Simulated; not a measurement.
# A rate constant, worked out

An elementary step of CH8AlN, closed shell (CH₅N ([CH3][NH2]) + AlH₃ → CH₆AlN ([CH3][NH][AlH2]) + H₂; Al–H, H–N broken or loosened, Al–N, H–H formed or tightened). The start structure is the complex of the reactants, bound by 1.45 eV, and the electronic barrier above it is 1.481 eV by CCSD(T) at an estimated basis limit (MP2 extrapolated from triple and quadruple zeta, plus CCSD(T) − MP2 in triple zeta). Computed with an electronic-structure code (basis: def2-TZVPP and def2-QZVPP); correlated methods freeze the cores. Extrapolation: Hartree–Fock as exp(−7.88 √X), correlation as X^−2.97. Harmonic wavenumbers at PBE0-D4/def2-TZVP, in cm⁻¹:

Start: 104, 188, 191, 413, 415, 527, 683, 759, 765, 772, 1011, 1038, 1060, 1241, 1341, 1454, 1500, 1502, 1642, 1838, 1840, 1857, 3064, 3146, 3166, 3503, 3573.

Saddle: 1199i, 120, 173, 199, 453, 556, 590, 672, 717, 743, 923, 1056, 1111, 1142, 1357, 1434, 1459, 1487, 1512, 1813, 1845, 1923, 1930, 3019, 3078, 3104, 3586.

Question: Work out the transition-state-theory rate constant at 500 K from these numbers alone (harmonic vibrations; rotation, path degeneracy and anharmonicity left out), and the Wigner tunnelling factor. Use 1 cm⁻¹ = 1.2398 × 10⁻⁴ eV and k_B = 8.617 × 10⁻⁵ eV/K.

Answer: Zero-point energies, half the sums: start 38593/2 cm⁻¹ = 2.3925 eV; saddle, real modes only, 36002/2 cm⁻¹ = 2.2318 eV.
Barrier with zero-point energy: 1.481 + 2.2318 − 2.3925 = 1.3203 eV.
k_BT = 0.04309 eV, so the barrier is 30.64 k_BT.
Vibrational partition functions from the zero-point level, ln q = −Σ ln(1 − exp(−hν/k_BT)): start 4.833, saddle 4.459.
k = (k_BT/h) exp(ln q‡ − ln q) exp(−E0/k_BT), with log₁₀(k_BT/h in s⁻¹) = 13.02: log₁₀ k = 13.02 + (-0.374 − 30.64)/2.3026 = -0.45, so k ≈ 4 × 10^(-1) s⁻¹.
Wigner factor: 1 + (hν‡/k_BT)²/24 = 1 + (3.45)²/24 = 1.50. A change of 1 kcal/mol (0.043 eV) in the barrier would change k by a factor of 2.7 at this temperature.

T1 diagnostic: at most 0.011.

The step is the kind of exchange with an N–H group that builds nitride films in atomic layer and chemical vapour deposition.

Labels in which every atom is bracketed show which atoms are joined, not bond orders.

For scale, one of the runs: CCSD(T)/def2-TZVPP, 216 basis functions, launched by `dft run in.yaml --threads 2 --pin off --events-out ev --progress --plain --max-ram 4352MiB`. Time: 26 s of wall clock on 2 CPU threads of an Intel Xeon 6975P-C; the host was shared. Peak host memory: 3.3 GiB.
